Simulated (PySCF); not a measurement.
Molecule: Chlorocyclopentane (SMILES C1C(Cl)CCC1).

Geometry:
```csv
atom,x (Å),y (Å),z (Å)
Cl1,1.990,0.122,-1.396
C2,1.176,-0.418,0.128
C3,0.573,0.779,0.844
C4,-0.713,1.083,0.061
C5,-1.112,-0.246,-0.624
C6,-0.041,-1.265,-0.209
H7,1.949,-0.946,0.701
H8,0.337,0.463,1.875
H9,1.267,1.628,0.911
H10,-1.504,1.472,0.719
H11,-0.518,1.859,-0.694
H12,-1.112,-0.126,-1.717
H13,-2.120,-0.581,-0.341
H14,-0.341,-1.794,0.713
H15,0.171,-2.028,-0.971
```

Spin–spin couplings on one PBE0-D3(BJ)/def2-SVP geometry, PySCF 2.14, gas phase, non-relativistic, equivalent pairs averaged (without the spin–dipole term); isotopes 13C, 1H; functional B3LYP.

Question: How do the couplings (Hz) change with the basis set? Times are CPU seconds on shared hosts with different chips, so compare them loosely. Far from the basis limit: 6-31G*, pcJ-0, def2-TZVP, cc-pVTZ.

Answer: 
```tsv
basis set	functions	1J(C2,H7)	1J(C3,H9)	1J(C4,H11)	1J(C4,H10)	1J(C3,H8)	1J(C3,C4)	1J(C4,C5)	core-s
6-31G*	106	169.1	152.3	150.9	148.4	145.5	49.4	48.8	11
pcJ-0	109	140.3	124.6	118.4	117.9	112.1	27.0	26.1	11
def2-TZVP	246	156.7	135.2	129.3	129.2	121.7	33.7	32.2	47
pcJ-1	256	165.1	143.7	137.5	137.1	129.8	35.4	34.1	48
cc-pVTZ	310	149.5	126.0	118.5	119.9	111.3	27.0	26.9	62
```

The Fermi-contact term samples the wavefunction at the nucleus, which is why sets with added tight s functions (names with J) are made for couplings.
